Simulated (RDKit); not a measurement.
Job for RDKit: MMFF94 on SiH4 (SMILES [SiH4]).

```python
from rdkit import Chem
from rdkit.Chem import AllChem, rdDetermineBonds

blocks = [
'''5

Si   -0.16226998   -0.03845247   -0.10104313
H     0.14622033    0.30485889   -1.50794244
H    -0.48199000   -1.47965413   -0.00114178
H    -1.31833862    0.76031858    0.36213345
H     1.01365750    0.26415527    0.74582010
''',
]
mol = None
for b in blocks:
    f = Chem.MolFromXYZBlock(b)
    rdDetermineBonds.DetermineBonds(f, charge=0)
    mol = f if mol is None else Chem.CombineMols(mol, f)
Chem.SanitizeMol(mol)
print(Chem.MolToSmiles(Chem.RemoveHs(mol)))
ff = AllChem.MMFFGetMoleculeForceField(mol, AllChem.MMFFGetMoleculeProperties(mol), nonBondedThresh=100.0, ignoreInterfragInteractions=False)
e = ff.CalcEnergy()
print(f'MMFF94 energy {e:.6f} kcal/mol')
```

Program output:

```
[SiH4]
MMFF94 energy 0.036811 kcal/mol
```

The run finished.

Cost: about 0.020 core-seconds (a rough figure).
